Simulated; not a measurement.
# Nudged elastic band run: CH6Al

Input file:

```yaml
crystal:
  periodic: [false, false, false]
  atoms:
    - { symbol: Al, position_ang: [0.035951, 0.003293, -0.380346] }
    - { symbol: H, position_ang: [0.164349, 0.003166, 1.198433] }
    - { symbol: H, position_ang: [1.361718, -0.00421, -1.246352] }
    - { symbol: C, position_ang: [-1.743579, 0.002628, -1.22095] }
    - { symbol: H, position_ang: [-2.301358, -0.900427, -0.947616] }
    - { symbol: H, position_ang: [-2.343733, 0.849547, -0.870466] }
    - { symbol: H, position_ang: [-1.70395, 0.049562, -2.312016] }
    - { symbol: H, position_ang: [0.094902, -0.003558, 5.083614] }
magnetization:
  spin_polarized: true
  initial_magnetization: 1
basis:
  gaussian: { orbitals: def2-SVP }
hamiltonian:
  xc: hf
neb:
  order_check: false
  images: 5
  f_tol: 0.05
  max_iterations: 60
  final_atoms:
    - { symbol: Al, position_ang: [0.17100331, 0.71235706, -0.80872514] }
    - { symbol: H, position_ang: [-0.25037543, 0.22185984, 2.80276288] }
    - { symbol: H, position_ang: [1.33494977, -0.37242113, -0.67960647] }
    - { symbol: C, position_ang: [-1.67876417, 0.07320446, -1.10707936] }
    - { symbol: H, position_ang: [-1.96410297, -0.64366857, -0.32905779] }
    - { symbol: H, position_ang: [-2.42413815, 0.87095343, -1.12248124] }
    - { symbol: H, position_ang: [-1.73798164, -0.45963148, -2.06347071] }
    - { symbol: H, position_ang: [0.11370929, -0.40265261, 2.61195882] }
  initial_path:
    images:
      - { positions_ang: [[0.035951, 0.003293, -0.380346], [0.164349, 0.003166, 1.198433], [1.361718, -0.00421, -1.246352], [-1.743579, 0.002628, -1.22095], [-2.301358, -0.900427, -0.947616], [-2.343733, 0.849547, -0.870466], [-1.70395, 0.049562, -2.312016], [0.094902, -0.003558, 5.083614]] }
      - { positions_ang: [[0.02400479, 0.00220621, -0.25391254], [0.1103877, 0.00207505, 1.40193961], [1.35784444, -0.0027538, -1.09183503], [-1.73144152, 0.00176046, -1.14190908], [-2.28991297, -0.91045786, -0.88306767], [-2.33282595, 0.8595888, -0.80616876], [-1.63826215, 0.05001441, -2.23280553], [0.06450566, -0.00243227, 4.31206001]] }
      - { positions_ang: [[0.01205857, 0.00111942, -0.12747909], [0.0564264, 0.0009841, 1.60544622], [1.35397088, -0.00129761, -0.93731805], [-1.71930404, 0.00089292, -1.06286816], [-2.27846793, -0.92048872, -0.81851935], [-2.32191891, 0.8696306, -0.74187152], [-1.57257429, 0.05046682, -2.15359506], [0.03410932, -0.00130655, 3.54050601]] }
      - { positions_ang: [[0.00011236, 3.263e-05, -0.00104563], [0.00246511, -0.00010685, 1.80895283], [1.35009732, 0.00015859, -0.78280108], [-1.70716656, 2.539e-05, -0.98382724], [-2.2670229, -0.93051958, -0.75397102], [-2.31101186, 0.8796724, -0.67757428], [-1.50688644, 0.05091924, -2.07438458], [0.00371297, -0.00018082, 2.76895202]] }
      - { positions_ang: [[0.05707601, 0.23747411, -0.27027214], [-0.08181507, 0.07388205, 2.14022285], [1.34504814, -0.12403465, -0.74840288], [-1.6976991, 0.02441841, -1.02491128], [-2.16604959, -0.83490258, -0.61233328], [-2.34872062, 0.87676608, -0.8258766], [-1.58391817, -0.11926433, -2.07074662], [0.04037841, -0.13433808, 2.71662095]] }
      - { positions_ang: [[0.11403966, 0.47491558, -0.53949864], [-0.16609525, 0.14787094, 2.47149287], [1.33999896, -0.24822789, -0.71400467], [-1.68823164, 0.04881143, -1.06599532], [-2.06507628, -0.73928557, -0.47069554], [-2.38642939, 0.87385975, -0.97417892], [-1.66094991, -0.28944791, -2.06710866], [0.07704385, -0.26849535, 2.66428989]] }
      - { positions_ang: [[0.17100331, 0.71235706, -0.80872514], [-0.25037543, 0.22185984, 2.80276288], [1.33494977, -0.37242113, -0.67960647], [-1.67876417, 0.07320446, -1.10707936], [-1.96410297, -0.64366857, -0.32905779], [-2.42413815, 0.87095343, -1.12248124], [-1.73798164, -0.45963148, -2.06347071], [0.11370929, -0.40265261, 2.61195882]] }
```

Launched with:

```bash
$ dft run input.yaml --threads 1 --pin off --max-ram 2048MiB --backend cpu --events-out ev --progress --plain --runs-dir out
```

Output, in part (warnings, iteration lines, the closing report on the highest movable image, with atoms numbered from 0):

```
NEB end point (image 0): max|allowed force component| = 8.817e-3 eV/Å (the criterion of neb.relax_end_points is 1.000e-2)
NEB end point (image 6): max|allowed force component| = 1.438e-2 eV/Å (the criterion of neb.relax_end_points is 1.000e-2)
NEB iter   1: max|band force component| = 1.588e1 eV/Å  barrier→ = 1.6070 eV  barrier← = 2.1592 eV  Δτ_max = 0.1983 Å  (305 SCF iters)
NEB iter   2: max|band force component| = 1.040e0 eV/Å  barrier→ = 0.6052 eV  barrier← = 1.1574 eV  Δτ_max = 0.1990 Å  (167 SCF iters)
NEB iter   3: max|band force component| = 1.214e0 eV/Å  barrier→ = 0.5582 eV  barrier← = 1.1104 eV  Δτ_max = 0.1970 Å  (167 SCF iters)
NEB iter   4: max|band force component| = 2.136e0 eV/Å  barrier→ = 0.3847 eV  barrier← = 0.9369 eV  Δτ_max = 0.0997 Å  (168 SCF iters)
NEB iter   5: max|band force component| = 1.094e0 eV/Å  barrier→ = 0.2370 eV  barrier← = 0.7892 eV  Δτ_max = 0.1992 Å  (164 SCF iters)
NEB iter   6: max|band force component| = 3.748e-1 eV/Å  barrier→ = 0.1180 eV  barrier← = 0.6702 eV  CI = image 3  Δτ_max = 0.2000 Å  (165 SCF iters)
NEB iter   7: max|band force component| = 8.013e-1 eV/Å  barrier→ = 0.2176 eV  barrier← = 0.7698 eV  CI = image 3  Δτ_max = 0.1002 Å  (161 SCF iters)
NEB iter   8: max|band force component| = 9.180e-1 eV/Å  barrier→ = 0.2772 eV  barrier← = 0.8294 eV  CI = image 3  Δτ_max = 0.1971 Å  (163 SCF iters)
NEB iter   9: max|band force component| = 1.029e0 eV/Å  barrier→ = 0.4211 eV  barrier← = 0.9733 eV  CI = image 3  Δτ_max = 0.1866 Å  (164 SCF iters)
NEB iter  10: max|band force component| = 6.613e-1 eV/Å  barrier→ = 0.5460 eV  barrier← = 1.0983 eV  CI = image 3  Δτ_max = 0.1977 Å  (161 SCF iters)
NEB iter  11: max|band force component| = 4.101e-1 eV/Å  barrier→ = 0.5481 eV  barrier← = 1.1004 eV  CI = image 3  Δτ_max = 0.2000 Å  (160 SCF iters)
NEB iter  12: max|band force component| = 1.704e0 eV/Å  barrier→ = 0.5341 eV  barrier← = 1.0863 eV  CI = image 3  Δτ_max = 0.1003 Å  (165 SCF iters)
NEB iter  13: max|band force component| = 2.383e-1 eV/Å  barrier→ = 0.5303 eV  barrier← = 1.0825 eV  CI = image 3  Δτ_max = 0.1986 Å  (166 SCF iters)
NEB iter  14: max|band force component| = 1.433e-1 eV/Å  barrier→ = 0.5320 eV  barrier← = 1.0842 eV  CI = image 3  Δτ_max = 0.1206 Å  (171 SCF iters)
NEB iter  15: max|band force component| = 9.499e-2 eV/Å  barrier→ = 0.5286 eV  barrier← = 1.0808 eV  CI = image 3  Δτ_max = 0.0981 Å  (169 SCF iters)
NEB iter  16: max|band force component| = 2.428e-1 eV/Å  barrier→ = 0.5284 eV  barrier← = 1.0806 eV  CI = image 3  Δτ_max = 0.0497 Å  (160 SCF iters)
NEB iter  17: max|band force component| = 6.004e-2 eV/Å  barrier→ = 0.5283 eV  barrier← = 1.0805 eV  CI = image 3  Δτ_max = 0.0744 Å  (150 SCF iters)
NEB iter  18: max|band force component| = 7.744e-2 eV/Å  barrier→ = 0.5282 eV  barrier← = 1.0804 eV  CI = image 3  Δτ_max = 0.0377 Å  (151 SCF iters)
NEB iter  19: max|band force component| = 6.878e-2 eV/Å  barrier→ = 0.5282 eV  barrier← = 1.0804 eV  CI = image 3  Δτ_max = 0.0377 Å  (147 SCF iters)
NEB iter  20: max|band force component| = 5.557e-2 eV/Å  barrier→ = 0.5280 eV  barrier← = 1.0802 eV  CI = image 3  Δτ_max = 0.0358 Å  (166 SCF iters)
NEB iter  21: max|band force component| = 8.225e-2 eV/Å  barrier→ = 0.5277 eV  barrier← = 1.0799 eV  CI = image 3  Δτ_max = 0.0179 Å  (159 SCF iters)
NEB iter  22: max|band force component| = 3.104e-2 eV/Å  barrier→ = 0.5276 eV  barrier← = 1.0798 eV  CI = image 3  Δτ_max = 0.0000 Å  (341 SCF iters)
Total energy: -7702.33487339 eV, -283.0555857669 hartree
Atom 0 at    -0.008411     0.095833     0.009338 Å, force    -0.006823    -0.002552     0.001195 eV/Å
Atom 1 at     0.040573    -0.166048     1.760112 Å, force     0.006284     0.001481    -0.001285 eV/Å
Atom 2 at     1.340783     0.453253    -0.746101 Å, force    -0.000377     0.001366     0.001859 eV/Å
Atom 3 at    -1.708429    -0.013167    -0.982184 Å, force     0.001849    -0.006261    -0.001701 eV/Å
Atom 4 at    -2.496655    -0.532667    -0.431484 Å, force     0.006376     0.004469    -0.001775 eV/Å
Atom 5 at    -2.076782     0.996405    -1.200839 Å, force    -0.001193     0.000482    -0.003819 eV/Å
Atom 6 at    -1.578091    -0.514013    -1.946952 Å, force    -0.003637     0.002650     0.006020 eV/Å
Atom 7 at     0.051311    -0.319596     2.842411 Å, force    -0.002480    -0.001636    -0.000494 eV/Å
Dipole moment:    -0.120137     0.007734    -0.209175 e Å
```

It converged. A vibrational analysis at the climbing image gives one clearly imaginary mode, 1797i cm⁻¹: a first-order saddle point.

Final band (atoms are numbered from 1 in the order of the input):

```tsv
image	path coordinate (Å)	energy (eV)	Al1–H2 (Å)	H2–H8 (Å)
0	0.00	0.00	1.58	3.89
1	1.01	0.00	1.58	3.35
2	2.01	0.04	1.58	2.33
3	3.02	0.53	1.77	1.09
4	4.05	-0.45	2.73	0.75
5	5.09	-0.55	3.55	0.75
6	6.13	-0.55	3.67	0.75
```

Run time: 56 s on 1 thread of Arm Neoverse V2, with other jobs on the host, peak memory 0.13 GiB.
